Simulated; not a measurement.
## Molecular dynamics of CH$_{5}$Al

input.yaml

```yaml
crystal:
  periodic: [false, false, false]
  atoms:
    - { symbol: C, position_ang: [-0.351286, -0.720725, -0.670085] }
    - { symbol: Al, position_ang: [0.564224, 0.531477, 0.476157] }
    - { symbol: H, position_ang: [-1.194987, -1.147722, -0.137828] }
    - { symbol: H, position_ang: [-0.709205, -0.328962, -1.60051] }
    - { symbol: H, position_ang: [0.307521, -1.589761, -1.00321] }
    - { symbol: H, position_ang: [0.241492, 0.834573, 1.90435] }
    - { symbol: H, position_ang: [1.615609, 1.430707, 0.015828] }
basis:
  gaussian: { orbitals: STO-3G }
hamiltonian:
  xc: pbe0
  dispersion: d4
md:
  timestep: 1.0
  n_steps: 266
  ensemble: nve
  temperature: 1000.0
  initial_velocities: maxwell_boltzmann
  seed: 490678
```

Run as:

```bash
$ dft run input.yaml --threads 1 --pin off --max-ram 2048MiB --backend cpu --events-out ev --progress --plain --runs-dir out
```

It goes on from the last frame of an earlier run, with new velocities.

Output, in part (step lines, the closing report, with atoms numbered from 0):

```
md step     0: t =     0.00 fs  T =  1000.0 K  F+E_penalty+E_count = -7618.33081344 eV  E_kin = 0.646300 eV  conserved = -7617.68451345 eV  (19 SCF iters)
[... lines left out ...]
Total energy: -7618.27849110 eV, -279.9665706933 hartree
Atom 0 at    -0.361077    -0.759103    -0.669732 Å, force     1.430553     1.358200    -0.620618 eV/Å
Atom 1 at     0.565051     0.550653     0.483934 Å, force     0.631353    -2.616556     0.095387 eV/Å
Atom 2 at     0.197828    -1.693379    -0.887562 Å, force    -0.510676     0.413822     0.593526 eV/Å
Atom 3 at    -1.383016    -0.955499    -0.407003 Å, force    -0.682180    -0.667973     0.818696 eV/Å
Atom 4 at    -0.497387    -0.287800    -1.652113 Å, force     0.321897     0.122703    -0.127057 eV/Å
Atom 5 at     0.349478     1.976394     0.481535 Å, force    -0.589117     1.391431    -0.267351 eV/Å
Atom 6 at     1.688050     0.103134     1.431399 Å, force    -0.601830    -0.001628    -0.492583 eV/Å
Dipole moment:    -0.063746     0.041666    -0.023939 e Å
```

The steps, from the saved trajectory:

```json
{"time (fs)": "0", "T (K)": "1000", "potential energy less start (eV)": "0.000", "conserved less start (meV/atom)": "0.00"}
{"time (fs)": "8", "T (K)": "1006", "potential energy less start (eV)": "-0.005", "conserved less start (meV/atom)": "-0.13"}
{"time (fs)": "16", "T (K)": "436", "potential energy less start (eV)": "0.373", "conserved less start (meV/atom)": "1.13"}
{"time (fs)": "24", "T (K)": "276", "potential energy less start (eV)": "0.484", "conserved less start (meV/atom)": "2.29"}
{"time (fs)": "32", "T (K)": "353", "potential energy less start (eV)": "0.434", "conserved less start (meV/atom)": "2.28"}
{"time (fs)": "40", "T (K)": "925", "potential energy less start (eV)": "0.045", "conserved less start (meV/atom)": "-0.57"}
{"time (fs)": "48", "T (K)": "917", "potential energy less start (eV)": "0.047", "conserved less start (meV/atom)": "-0.93"}
{"time (fs)": "56", "T (K)": "751", "potential energy less start (eV)": "0.173", "conserved less start (meV/atom)": "1.73"}
{"time (fs)": "64", "T (K)": "622", "potential energy less start (eV)": "0.249", "conserved less start (meV/atom)": "0.77"}
{"time (fs)": "72", "T (K)": "525", "potential energy less start (eV)": "0.311", "conserved less start (meV/atom)": "0.64"}
{"time (fs)": "80", "T (K)": "466", "potential energy less start (eV)": "0.357", "conserved less start (meV/atom)": "1.66"}
{"time (fs)": "88", "T (K)": "631", "potential energy less start (eV)": "0.246", "conserved less start (meV/atom)": "1.12"}
{"time (fs)": "96", "T (K)": "942", "potential energy less start (eV)": "0.031", "conserved less start (meV/atom)": "-0.86"}
{"time (fs)": "104", "T (K)": "677", "potential energy less start (eV)": "0.215", "conserved less start (meV/atom)": "0.88"}
{"time (fs)": "112", "T (K)": "647", "potential energy less start (eV)": "0.235", "conserved less start (meV/atom)": "1.00"}
{"time (fs)": "120", "T (K)": "586", "potential energy less start (eV)": "0.275", "conserved less start (meV/atom)": "1.01"}
{"time (fs)": "128", "T (K)": "575", "potential energy less start (eV)": "0.274", "conserved less start (meV/atom)": "-0.01"}
{"time (fs)": "136", "T (K)": "430", "potential energy less start (eV)": "0.384", "conserved less start (meV/atom)": "2.14"}
{"time (fs)": "144", "T (K)": "817", "potential energy less start (eV)": "0.118", "conserved less start (meV/atom)": "-0.11"}
{"time (fs)": "152", "T (K)": "816", "potential energy less start (eV)": "0.113", "conserved less start (meV/atom)": "-0.82"}
{"time (fs)": "160", "T (K)": "587", "potential energy less start (eV)": "0.280", "conserved less start (meV/atom)": "1.84"}
{"time (fs)": "168", "T (K)": "510", "potential energy less start (eV)": "0.329", "conserved less start (meV/atom)": "1.70"}
{"time (fs)": "176", "T (K)": "770", "potential energy less start (eV)": "0.142", "conserved less start (meV/atom)": "-0.98"}
{"time (fs)": "184", "T (K)": "614", "potential energy less start (eV)": "0.255", "conserved less start (meV/atom)": "0.82"}
{"time (fs)": "192", "T (K)": "557", "potential energy less start (eV)": "0.296", "conserved less start (meV/atom)": "1.34"}
{"time (fs)": "200", "T (K)": "719", "potential energy less start (eV)": "0.179", "conserved less start (meV/atom)": "-0.45"}
{"time (fs)": "208", "T (K)": "828", "potential energy less start (eV)": "0.114", "conserved less start (meV/atom)": "0.35"}
{"time (fs)": "216", "T (K)": "329", "potential energy less start (eV)": "0.451", "conserved less start (meV/atom)": "2.54"}
{"time (fs)": "224", "T (K)": "767", "potential energy less start (eV)": "0.147", "conserved less start (meV/atom)": "-0.54"}
{"time (fs)": "232", "T (K)": "685", "potential energy less start (eV)": "0.206", "conserved less start (meV/atom)": "0.41"}
{"time (fs)": "240", "T (K)": "392", "potential energy less start (eV)": "0.408", "conserved less start (meV/atom)": "2.23"}
{"time (fs)": "248", "T (K)": "938", "potential energy less start (eV)": "0.038", "conserved less start (meV/atom)": "-0.33"}
{"time (fs)": "256", "T (K)": "641", "potential energy less start (eV)": "0.227", "conserved less start (meV/atom)": "-0.75"}
{"time (fs)": "264", "T (K)": "532", "potential energy less start (eV)": "0.322", "conserved less start (meV/atom)": "2.75"}
```

All steps were run. The conserved energy stayed within 3.1 meV per atom of its start (net change -1.4 meV per atom), so there is no drift, though single steps change it by up to 24 meV in the whole system, a sign of fast motions only just resolved. A run of 0.27 ps of so small a system gives no equilibrium averages. Limits of this set-up: minimal basis.

The same pairs are bonded in the first frame and the last. Pairs count as bonded within 1.25 times the sum of covalent radii (0.12 Å more for H–H).

Last frame:

```xyz
7
Properties=species:S:1:pos:R:3
C -0.361 -0.759 -0.670
Al 0.565 0.551 0.484
H 0.198 -1.693 -0.888
H -1.383 -0.956 -0.407
H -0.497 -0.288 -1.652
H 0.349 1.976 0.481
H 1.688 0.103 1.431
```

Time of the run: 2.8 min on 1 thread of Arm Neoverse V1 (shared host), peak memory 0.074 GiB.
